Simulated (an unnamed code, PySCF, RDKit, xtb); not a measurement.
# BSiF: a search for the lowest isomer

Task: start from the formula BSiF, draw up candidate structures, narrow them down in stages, and characterise the one that lies lowest at 298.15 K.

Plan: many cheap relaxations first (GFN2-xTB), then density-functional screening, relaxation at PBE0-D3(BJ)/def2-SVP, vibrations and a final energy. The numbers are computed, not measured.

4 further runs of the same task are left out: 4 set aside as unsound or not needed.

## 1. Drawing up candidates

A program enumerates the bonding patterns with one Lewis structure each (two rings at most, one unusual centre or charged pair), with their diastereomers. O–O, O–halogen and N–halogen bonds and N–N–N chains are not drawn. That gives 3 candidates.

| label | SMILES | spin |
| --- | --- | --- |
| c240 | FB=[Si] | triplet |
| c327 | FB=[Si] | singlet |
| c918 | B#[Si]F | singlet |

Candidates are built by distance geometry, with a force field where one applies, in up to four conformers (letters a to d). 2 starts with atoms placed at random are added, to find patterns that the rules miss.

## 2. Cheap relaxation of all starts

All 5 starts are relaxed the same way. One of them, c327a (enumerated, embedded by distance geometry and UFF), in full:

Contents of start.xyz:

```xyz
3
c327a
B     -1.266296    -1.365500    -0.755189
F     -2.631211    -2.016400    -0.534044
Si    -0.291180    -0.135887    -0.188907
```

Started as:

```sh
xtb start.xyz --gfn 2 --opt
```

Standard output, cut to the lines that bear on the results:

```text
* xtb version 6.7.1
[...]
          :  # basis functions                  18          :
[...]
          :  # electrons                        14          :
[...]
          :  Hamiltonian                  GFN2-xTB          :
[...]
          :  net charge                          0          :
          :  unpaired electrons                  0          :
[...]
   *** convergence criteria satisfied after 15 iterations ***
[...]
   *** GEOMETRY OPTIMIZATION CONVERGED AFTER 7 ITERATIONS ***
[...]
   *** convergence criteria satisfied after 3 iterations ***
[...]
         ::                     SUMMARY                     ::
         :::::::::::::::::::::::::::::::::::::::::::::::::::::
         :: total energy              -7.576706855361 Eh    ::
         :: gradient norm              0.000429464686 Eh/a0 ::
         :: HOMO-LUMO gap              0.537126245243 eV    ::
         ::.................................................::
         :: SCC energy                -7.615448405877 Eh    ::
         :: -> isotropic ES            0.023539327450 Eh    ::
         :: -> anisotropic ES         -0.000543261544 Eh    ::
         :: -> anisotropic XC         -0.016044139304 Eh    ::
         :: -> dispersion             -0.001192074230 Eh    ::
         :: repulsion energy           0.038741550517 Eh    ::
         :: add. restraining           0.000000000000 Eh    ::
         :: total charge               0.000000000000 e     ::
         :::::::::::::::::::::::::::::::::::::::::::::::::::::
[...]
         7        1.9999           -0.2688678              -7.3163 (HOMO)
         8        0.0001           -0.2491288              -6.7791 (LUMO)
[...]
          | TOTAL ENERGY               -7.576706855361 Eh   |
          | GRADIENT NORM               0.000429464686 Eh/α |
          | HOMO-LUMO GAP               0.537126245243 eV   |
           -------------------------------------------------
[...]
```

## 3. Distinct minima at GFN2-xTB

5 of the 5 relaxations converged; 1 ended on a minimum already found. 4 distinct structures remain:

| label | start | SMILES after | spin | energy (kcal/mol) |
| --- | --- | --- | --- | --- |
| c901 | random and drawn | FB=[Si] | singlet | 0.0 |
| c240a | drawn | FB=[Si] | triplet | 7.4 |
| c638 | random | B#[Si]F | singlet | 19.9 |
| c918a | drawn | B#[Si]F | singlet | 22.5 |

GFN2-xTB has no spin polarisation, so it can't rank spin states and is rough for open shells.

## 4. Second filter: single points

A choice of the minima (the low ones first, few conformers of a pattern, up to a cap) and the lowest that fell apart get a single point at r2SCAN-D4/def2-SVP on the tight-binding geometry, and one at HF/STO-3G for comparison. The lowest singlets are also tried as triplets at the same geometry (label ending in t). The first, c901:

Contents of input.yaml:

```yaml
crystal:
  periodic: [false, false, false]
  atoms:
    - {symbol: B, position_ang: [-0.160344, 0.391357, 0.386768]}
    - {symbol: F, position_ang: [-0.069501, -0.934562, 0.500385]}
    - {symbol: Si, position_ang: [1.129805, 1.528805, -0.191333]}
basis:
  gaussian: {orbitals: def2-SVP}
hamiltonian: {xc: r2scan, dispersion: d4}
scf: {lower_state_search: "off"}
```

Started as:

```sh
dft run input.yaml --threads 1 --pin off --max-ram 2610MiB --events-out events.jsonl --progress --plain --runs-dir runs
```

Standard output, cut to the lines that bear on the results:

```text
Warning: RAYON_NUM_THREADS=1 ignored (pool sized by the plan → 1); use --threads N
Functional definition: r2SCAN
  name "r2SCAN"
[...]
498 factors; their error is unknown
[...]
mean field -11259.70542450 eV, -413.7865422477 hartree, gradient 1.5e-6 eV, S^2 0.000000; 0 other end points of the search recorded, 0 dependent functions left out
reference -11259.70543157 eV, -413.7865425078 hartree; 14, 14 occupied and 32, 32 virtual orbitals, 498 factors
Total energy: -11259.71674876 eV, -413.7869584068 hartree
Checks for a lower state left out: stability, starts, cluster_reference, orbital_swaps, neighbouring_geometries, increment
```

Run time: 1.6 s. Hardware: 1 thread of Intel Xeon at 2.50GHz (Skylake/Cascade Lake), shared host.

Relative energies in kcal/mol, each column from its lowest structure that stays in one piece:

| label | SMILES | spin | GFN2-xTB | HF/STO-3G | r2SCAN-D4/def2-SVP |
| --- | --- | --- | --- | --- | --- |
| c240a | FB=[Si] | triplet | 7.4 | 0.0 | 0.0 |
| c901 | FB=[Si] | singlet | 0.0 | 41.6 | 27.7 |
| c638t | B#[Si]F | triplet | – | – | 59.5 |
| c638 | B#[Si]F | singlet | 19.9 | 143.0 | 87.2 |
| c918a | B#[Si]F | singlet | 22.5 | 145.6 | 89.8 |

## 5. Third filter: density-functional geometries

3 candidates are relaxed at PBE0-D3(BJ)/def2-SVP (chosen among the lowest in one piece, with other spins of them). The first, c240a:

Contents of run.py:

```python
# FB=[Si]
from pyscf import gto, dft
from pyscf.geomopt.geometric_solver import kernel as optimise

mol = gto.Mole()
mol.atom = [
    ('B', (-1.348702, -1.480582, -0.756190)),
    ('F', (-2.576930, -1.964872, -0.551785)),
    ('Si', (-0.303073, -0.068012, -0.192906)),
]
mol.spin = 2
mol.max_memory = 1860
mol.charge = 0
mol.verbose = 3
mol.basis = 'def2-svp'
mol.build()

calc0 = dft.UKS(mol, xc='pbe0')
calc0 = calc0.density_fit(auxbasis='def2-universal-jkfit')
calc0.disp = 'd3bj'
calc0.max_cycle = 100
calc0.conv_tol = 1e-10
calc0.grids.level = 4
converged, mol_eq = optimise(calc0, maxsteps=100, convergence_set='GAU_TIGHT')
print('converged:', converged)
print(mol_eq.tostring())

calc0.reset(mol_eq)
mol = mol_eq
calc0.kernel()
if not calc0.converged:
    calc0 = calc0.newton().run(calc0.mo_coeff, calc0.mo_occ)
etot = calc0.e_tot
print('E = %.10f Eh' % etot)
```

Started as:

```sh
OMP_NUM_THREADS=1 python run.py
```

Standard output:

```text
#|     Arguments passed to driver run_optimizer():      |#
convergence_set           GAU_TIGHT
maxiter                   100
----------------------------------------------------------
Custom engine selected.
Bonds will be generated from interatomic distances less than 1.20 times sum of covalent radii
9 internal coordinates being used (instead of 9 Cartesians)
Internal coordinate system (atoms numbered from 1):
Distance 1-2
Distance 1-3
Angle 2-1-3
Translation-X 1-3
Translation-Y 1-3
Translation-Z 1-3
Rotation-A 1-3
Rotation-B 1-3
Rotation-C 1-3
> ===== Optimization Info: ====
> Job type: Energy minimization
> Maximum number of optimization cycles: 100
> Initial / maximum trust radius (Angstrom): 0.100 / 0.300
> Convergence Criteria:
> Will converge when all 5 criteria are reached:
>  |Delta-E| < 1.00e-06
>  RMS-Grad  < 1.00e-05
>  Max-Grad  < 1.50e-05
>  RMS-Disp  < 4.00e-05
>  Max-Disp  < 6.00e-05
> === End Optimization Info ===

Geometry optimization cycle 1
Cartesian coordinates (Angstrom)
 Atom        New coordinates             dX        dY        dZ
   B  -1.348702  -1.480582  -0.756190    0.000000  0.000000  0.000000
   F  -2.576930  -1.964872  -0.551785    0.000000  0.000000  0.000000
  Si  -0.303073  -0.068012  -0.192906    0.000000  0.000000  0.000000

WARN: Mole.unit (angstrom) is changed to Bohr

WARN: HOMO -0.176426056146686 >= LUMO -0.181737242210039

converged SCF energy = -413.665216646752  <S^2> = 2.0258153  2S+1 = 3.0171611
--------------- DFUKS_Scanner gradients ---------------
         x                y                z
0 B     0.0604947896     0.0186358556    -0.0139123268
1 F    -0.0340721879     0.0006096891     0.0160012553
2 Si    -0.0264476512    -0.0192448851    -0.0020968285
----------------------------------------------
cycle 1: E = -413.665216647  dE = -413.665  norm(grad) = 0.0818049
Step    0 : Gradient = 4.723e-02/6.481e-02 (rms/max) Energy = -413.6652166468
Hessian Eigenvalues: 5.00000e-02 5.00000e-02 5.00000e-02 ... 2.28349e-01 2.50000e-01 5.81136e-01

Geometry optimization cycle 2
Cartesian coordinates (Angstrom)
 Atom        New coordinates             dX        dY        dZ
   B  -1.414439  -1.454273  -0.706507   -0.065737  0.026309  0.049683
   F  -2.583429  -2.023917  -0.591829   -0.006499 -0.059045 -0.040044
  Si  -0.230041  -0.035297  -0.202293    0.073032  0.032715 -0.009387
converged SCF energy = -413.674772727058  <S^2> = 2.0188759  2S+1 = 3.0125577
--------------- DFUKS_Scanner gradients ---------------
         x                y                z
0 B     0.0232834820    -0.0043701112    -0.0138661101
1 F    -0.0175617371     0.0014117456     0.0090589033
2 Si    -0.0057135158     0.0029770259     0.0048070473
----------------------------------------------
cycle 2: E = -413.674772727  dE = -0.00955608  norm(grad) = 0.0347933
Step    1 : Displace = 7.980e-02/8.667e-02 (rms/max) Trust = 1.000e-01 (=) Grad = 2.009e-02/2.745e-02 (rms/max) E (change) = -413.6747727271 (-9.556e-03) Quality = 1.426
Hessian Eigenvalues: 4.99999e-02 5.00000e-02 5.00000e-02 ... 1.14194e-01 2.92521e-01 5.52415e-01

Geometry optimization cycle 3
Cartesian coordinates (Angstrom)
 Atom        New coordinates             dX        dY        dZ
   B  -1.495555  -1.393186  -0.624091   -0.081116  0.061086  0.082416
   F  -2.561231  -2.084854  -0.646238    0.022198 -0.060937 -0.054408
  Si  -0.171365  -0.036517  -0.230220    0.058676 -0.001220 -0.027927
converged SCF energy = -413.680293067818  <S^2> = 2.0126043  2S+1 = 3.0083911
--------------- DFUKS_Scanner gradients ---------------
         x                y                z
0 B    -0.0122944497    -0.0190410556    -0.0084045084
1 F     0.0087361748     0.0110722019     0.0041588150
2 Si     0.0035644568     0.0079882526     0.0042564829
----------------------------------------------
cycle 3: E = -413.680293068  dE = -0.00552034  norm(grad) = 0.0299198
Step    2 : Displace = 9.746e-02/1.308e-01 (rms/max) Trust = 1.414e-01 (+) Grad = 1.727e-02/2.417e-02 (rms/max) E (change) = -413.6802930678 (-5.520e-03) Quality = 1.286
Hessian Eigenvalues: 4.99986e-02 5.00000e-02 5.00000e-02 ... 6.77572e-02 2.92381e-01 6.60899e-01

Geometry optimization cycle 4
Cartesian coordinates (Angstrom)
 Atom        New coordinates             dX        dY        dZ
   B  -1.543582  -1.340879  -0.563423   -0.048027  0.052308  0.060668
   F  -2.540416  -2.122374  -0.683026    0.020816 -0.037519 -0.036788
  Si  -0.144335  -0.052467  -0.254510    0.027030 -0.015950 -0.024290
converged SCF energy = -413.682267897427  <S^2> = 2.0106876  2S+1 = 3.0071166
--------------- DFUKS_Scanner gradients ---------------
         x                y                z
0 B    -0.0120147868    -0.0134856531    -0.0044374224
1 F     0.0076183581     0.0079956387     0.0024059801
2 Si     0.0044203316     0.0055084749     0.0020355822
----------------------------------------------
cycle 4: E = -413.682267897  dE = -0.00197483  norm(grad) = 0.0229716
Step    3 : Displace = 6.705e-02/9.347e-02 (rms/max) Trust = 2.000e-01 (+) Grad = 1.326e-02/1.860e-02 (rms/max) E (change) = -413.6822678974 (-1.975e-03) Quality = 1.377
Updating Hessian using 3 steps from history
Hessian Eigenvalues: 4.98884e-02 5.00000e-02 5.00000e-02 ... 5.05613e-02 2.71060e-01 5.90964e-01

Geometry optimization cycle 5
Cartesian coordinates (Angstrom)
 Atom        New coordinates             dX        dY        dZ
   B  -1.566407  -1.308040  -0.528735   -0.022825  0.032839  0.034689
   F  -2.526172  -2.140019  -0.702420    0.014244 -0.017645 -0.019394
  Si  -0.136929  -0.068891  -0.270044    0.007406 -0.016423 -0.015534
converged SCF energy = -413.682796639544  <S^2> = 2.0103596  2S+1 = 3.0068985
--------------- DFUKS_Scanner gradients ---------------
         x                y                z
0 B    -0.0025651080    -0.0022232263    -0.0004638965
1 F     0.0012020943     0.0010411413     0.0002220285
2 Si     0.0013674296     0.0011857279     0.0002477605
----------------------------------------------
cycle 5: E = -413.68279664  dE = -0.000528742  norm(grad) = 0.00420157
Step    4 : Displace = 3.765e-02/5.287e-02 (rms/max) Trust = 2.828e-01 (+) Grad = 2.426e-03/3.426e-03 (rms/max) E (change) = -413.6827966395 (-5.287e-04) Quality = 1.076
Hessian Eigenvalues: 4.99760e-02 5.00000e-02 5.00000e-02 ... 5.33878e-02 2.47324e-01 5.66132e-01

Geometry optimization cycle 6
Cartesian coordinates (Angstrom)
 Atom        New coordinates             dX        dY        dZ
   B  -1.564922  -1.306902  -0.528351    0.001485  0.001138  0.000384
   F  -2.526240  -2.139642  -0.702436   -0.000069  0.000377 -0.000016
  Si  -0.138517  -0.070560  -0.270623   -0.001588 -0.001669 -0.000579
converged SCF energy = -413.682808207283  <S^2> = 2.0103428  2S+1 = 3.0068873
--------------- DFUKS_Scanner gradients ---------------
         x                y                z
0 B    -0.0003185201    -0.0002889207    -0.0000466937
1 F     0.0000347809     0.0000367011     0.0000047400
2 Si     0.0002882700     0.0002555959     0.0000480937
----------------------------------------------
cycle 6: E = -413.682808207  dE = -1.15677e-05  norm(grad) = 0.000583465
Step    5 : Displace = 1.754e-03/2.267e-03 (rms/max) Trust = 3.000e-01 (+) Grad = 3.369e-04/4.326e-04 (rms/max) E (change) = -413.6828082073 (-1.157e-05) Quality = 1.214
Hessian Eigenvalues: 4.78487e-02 4.99777e-02 5.00000e-02 ... 5.27225e-02 2.01755e-01 5.90141e-01

Geometry optimization cycle 7
Cartesian coordinates (Angstrom)
 Atom        New coordinates             dX        dY        dZ
   B  -1.564409  -1.306552  -0.528248    0.000513  0.000350  0.000103
   F  -2.526096  -2.139319  -0.702571    0.000145  0.000323 -0.000135
  Si  -0.139407  -0.071437  -0.270870   -0.000890 -0.000877 -0.000247
converged SCF energy = -413.682808351928  <S^2> = 2.0103327  2S+1 = 3.0068806
--------------- DFUKS_Scanner gradients ---------------
         x                y                z
0 B     0.0003774567     0.0003065759     0.0000853385
1 F    -0.0001637953    -0.0001309918    -0.0000348529
2 Si    -0.0002090435    -0.0001723925    -0.0000442193
----------------------------------------------
cycle 7: E = -413.682808352  dE = -1.44644e-07  norm(grad) = 0.00060359
Step    6 : Displace = 8.320e-04/1.155e-03 (rms/max) Trust = 3.000e-01 (=) Grad = 3.485e-04/4.937e-04 (rms/max) E (change) = -413.6828083519 (-1.446e-07) Quality = 1.100
Hessian Eigenvalues: 1.11640e-02 4.99585e-02 5.00000e-02 ... 5.19718e-02 5.73218e-01 8.96522e-01
Inverse iteration for Cartesians failed
Internal coordinate system may have changed
-- Added: --
LinearAngleX 2-1-3
LinearAngleY 2-1-3
-- Deleted: --
Angle 2-1-3
Refreshing coordinate system and resetting rotations
Updating Hessian using 6 steps from history
Skipping optimization step
Hessian Eigenvalues: 4.98166e-02 4.99075e-02 4.99976e-02 ... 1.86452e-01 2.52021e-01 5.97564e-01

Geometry optimization cycle 8
Cartesian coordinates (Angstrom)
 Atom        New coordinates             dX        dY        dZ
   B  -1.564739  -1.306700  -0.528389   -0.000330 -0.000148 -0.000141
   F  -2.526138  -2.139460  -0.702627   -0.000042 -0.000142 -0.000056
  Si  -0.139076  -0.071160  -0.270745    0.000331  0.000276  0.000125
converged SCF energy = -413.682808614306  <S^2> = 2.0103366  2S+1 = 3.0068831
--------------- DFUKS_Scanner gradients ---------------
         x                y                z
0 B     0.0000107567    -0.0000013953     0.0000150710
1 F    -0.0000085011    -0.0000020885    -0.0000045309
2 Si     0.0000023210     0.0000067612    -0.0000043746
----------------------------------------------
cycle 8: E = -413.682808614  dE = -2.62378e-07  norm(grad) = 2.26316e-05
Step    7 : Displace = 3.480e-04/4.624e-04 (rms/max) Trust = 3.000e-01 (=) Grad = 1.307e-05/1.857e-05 (rms/max) E (change) = -413.6828086143 (-2.624e-07) Quality = 1.003
Hessian Eigenvalues: 4.96969e-02 4.98847e-02 4.99976e-02 ... 1.83761e-01 2.56887e-01 5.90904e-01

Geometry optimization cycle 9
Cartesian coordinates (Angstrom)
 Atom        New coordinates             dX        dY        dZ
   B  -1.564795  -1.306721  -0.528510   -0.000056 -0.000021 -0.000121
   F  -2.526184  -2.139479  -0.702732   -0.000046 -0.000019 -0.000106
  Si  -0.139121  -0.071226  -0.270717   -0.000045 -0.000066  0.000028
converged SCF energy = -413.682808616415  <S^2> = 2.0103364  2S+1 = 3.0068831
--------------- DFUKS_Scanner gradients ---------------
         x                y                z
0 B     0.0000044519    -0.0000060385     0.0000107318
1 F    -0.0000019340     0.0000030721    -0.0000014754
2 Si     0.0000020571     0.0000062467    -0.0000030917
----------------------------------------------
cycle 9: E = -413.682808616  dE = -2.10906e-09  norm(grad) = 1.54797e-05
Step    8 : Displace = 3.221e-05/4.481e-05 (rms/max) Trust = 3.000e-01 (=) Grad = 8.937e-06/1.309e-05 (rms/max) E (change) = -413.6828086164 (-2.109e-09) Quality = 1.039
Hessian Eigenvalues: 4.96969e-02 4.98847e-02 4.99976e-02 ... 1.83761e-01 2.56887e-01 5.90904e-01
Converged! =D

converged: True
B          -1.56479496       -1.30672121       -0.52850969
F          -2.52618422       -2.13947883       -0.70273218
Si         -0.13912119       -0.07122593       -0.27071695

WARN: HOMO -0.174615464210176 >= LUMO -0.174615777885568

converged SCF energy = -413.682808616422  <S^2> = 2.0103365  2S+1 = 3.0068831
E = -413.6828086164 Eh
```

Energy change by step (eV): 0.0000, -0.2600, -0.4103, -0.4640, -0.4784, -0.4787, -0.4787, -0.4787, -0.4787.

After the run. Bond lengths: B1–F2 1.284 Å, B1–Si3 1.904 Å. Angles: F2–B1–Si3 180.0°.

## 6. Ranking at PBE0-D3(BJ)/def2-SVP

| label | spin | r2SCAN-D4/def2-SVP (kcal/mol) | PBE0-D3(BJ)/def2-SVP, relaxed (kcal/mol) |
| --- | --- | --- | --- |
| c240a | triplet | 0.0 | 0.0 |
| c901 | singlet | 27.7 | 22.6 |
| c638t | triplet | 59.5 | 56.0 |

c240a: Bond lengths: B1–F2 1.284 Å, B1–Si3 1.904 Å. Angles: F2–B1–Si3 180.0°.

c901: Bond lengths: B1–F2 1.285 Å, B1–Si3 1.919 Å. Angles: F2–B1–Si3 180.0°.

c638t: Bond lengths: B1–Si3 2.024 Å, F2–Si3 1.640 Å. Angles: B1–Si3–F2 103.9°.

## 7. Harmonic analysis of the finalists

The lowest few in one piece go on as finalists. Harmonic vibrations at PBE0-D3(BJ)/def2-SVP test each finalist and give the zero-point energy and the thermal terms. The first, c240a:

Contents of input.yaml:

```yaml
crystal:
  periodic: [false, false, false]
  atoms:
    - {symbol: B, position_ang: [0.000000, 0.000000, -0.206758]}
    - {symbol: F, position_ang: [0.000000, 0.000000, -1.490545]}
    - {symbol: Si, position_ang: [0.000000, 0.000000, 1.697303]}
basis:
  gaussian: {orbitals: def2-SVP}
magnetization: {spin_polarized: true, initial_magnetization: 2}
hamiltonian: {xc: {name: PBE0}, dispersion: d3bj}
scf: {lower_state_search: off}
phonons: {}
```

Started as:

```sh
dft run input.yaml --threads 1 --pin off --max-ram 2610MiB --events-out events.jsonl --progress --plain --runs-dir runs
```

Standard output, cut to the lines that bear on the results:

```text
Warning: RAYON_NUM_THREADS=1 ignored (pool sized by the plan → 1); use --threads N
Functional definition: PBE0
  name "PBE0"
[...]
474 factors; integrals over basis functions are off by at most 5.6e-4 eV
[...]
mean field -11256.83982733 eV, -413.6812334944 hartree, gradient 3.8e-6 eV, S^2 2.010336; 0 other end points of the search recorded, 0 dependent functions left out
[...]
Atom 0 at     0.000000     0.000000    -0.206758 Å, force    -0.000000     0.000000    -0.000938 eV/Å
Atom 1 at     0.000000     0.000000    -1.490545 Å, force     0.000000    -0.000000     0.000927 eV/Å
Atom 2 at     0.000000     0.000000     1.697303 Å, force     0.000000    -0.000000     0.000011 eV/Å
Dipole moment:     0.000000    -0.000000    -0.242462 e Å
Vibrations: 270.06 270.06 550.89 1496.65 cm⁻¹, zero-point energy 0.160415 eV
Checks for a lower state left out: stability, starts, cluster_reference, orbital_swaps, neighbouring_geometries, increment
```

Wall time 29 s (1 thread of Intel Xeon at 2.50GHz (Skylake/Cascade Lake), shared host).

## 8. Zero-point energy and free-energy terms

At 298.15 K and 1 atm, ideal gas, rigid rotor and harmonic oscillator:

| label | SMILES | spin | point group | lowest mode (cm⁻¹) | zero-point (kcal/mol) | G − E (kcal/mol) |
| --- | --- | --- | --- | --- | --- | --- |
| c240a | FB=[Si] | triplet | C∞v | 270 | 3.7 | -11.6 |
| c901 | FB=[Si] | singlet | C∞v | 242 | 3.7 | -10.9 |
| c638t | [B][Si][F] ‡ | triplet | Cs | 147 | 2.3 | -14.6 |

‡ marks the bonded skeleton alone, with all bonds drawn single: no Lewis structure was assigned that passes a check against the bond lengths.

(Part 1 of 2 ends here.)
